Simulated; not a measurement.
Input for the program: R-CCSD(T)/aug-cc-pVTZ on H2O (SMILES O) with ghost functions, monomers drawn apart or pushed together.

Input:
```yaml
crystal:
  periodic: [false, false, false]
  atoms:
    - {symbol: O, position_ang: [0.05202786, 0.09329503, 2.82618434]}
    - {symbol: H, position_ang: [0.79680867, -0.52412869, 2.80010325]}
    - {symbol: H, position_ang: [-0.69593307, -0.38459656, 3.21187339]}
basis:
  gaussian:
    orbitals: aug-cc-pVTZ
    ghost_atoms:
      - {symbol: B, position_ang: [-0.32077891, 0.54307438, 1.32237923]}
      - {symbol: F, position_ang: [-0.58585563, -0.69212587, 0.77599864]}
      - {symbol: H, position_ang: [0.71386174, 1.04776723, 0.98142700]}
      - {symbol: H, position_ang: [-1.28113066, 1.23265026, 1.53135889]}
magnetization: {spin_polarized: false}
correlation: {method: ccsd_t, electrons: outside_noble_gas}
scf: {lower_state_search: off}
```

The log:

```
WARN dft: RAYON_NUM_THREADS=1 ignored (pool sized by the plan → 1); use --threads N
Functional definition: HF
these checks for a lower state are left out or cut short: stability, starts, cluster_reference, orbital_swaps, neighbouring_geometries, increment
integrals: 1.26 GiB planned
1327 factors; integrals over basis functions are off by at most 8.4e-4 eV
mean field: 0.58 GiB planned
mean field evaluation 1: about -2067.8163 eV, gradient 3.4e1 eV
mean field evaluation 2: about -2067.8162 eV, gradient 3.4e1 eV
mean field evaluation 4: about -2069.6862 eV, gradient 1.4e0 eV
mean field evaluation 8: about -2069.6940 eV, gradient 4.6e-5 eV
mean field -2069.69398796 eV, -76.0598511685 hartree, gradient 1.8e-6 eV, S^2 0.000000; 0 other end points of the search recorded, 0 dependent functions left out
1 core orbitals not correlated
reference -2069.69398796 eV, -76.0598511685 hartree; 4, 4 occupied and 225, 225 virtual orbitals, 1327 factors
second order -7.34950423 eV of doubles, -0.00000000 eV of singles
coupled cluster: 1.46 GiB planned
cycle   1  -7.30208956 eV  change    4.7e-2 eV  update   4.8e-2
cycle   2  -7.44144568 eV  change   -1.4e-1 eV  update   1.3e-2
cycle   3  -7.47662202 eV  change   -3.5e-2 eV  update   6.3e-3
cycle   4  -7.47273752 eV  change    3.9e-3 eV  update   1.3e-3
cycle   5  -7.47246565 eV  change    2.7e-4 eV  update   5.2e-4
cycle   6  -7.47261997 eV  change   -1.5e-4 eV  update   1.4e-4
cycle   7  -7.47257356 eV  change    4.6e-5 eV  update   5.1e-5
cycle   8  -7.47255572 eV  change    1.8e-5 eV  update   1.5e-5
cycle   9  -7.47255471 eV  change    1.0e-6 eV  update   5.3e-6
perturbative correction -0.23907032 eV, -0.0087856721 hartree
Total energy: -2077.40561299 eV, -76.3432481613 hartree
Checks for a lower state left out: stability, starts, cluster_reference, orbital_swaps, neighbouring_geometries, increment
```

Self-consistency was reached.

Cost: roughly 5 core-minutes.
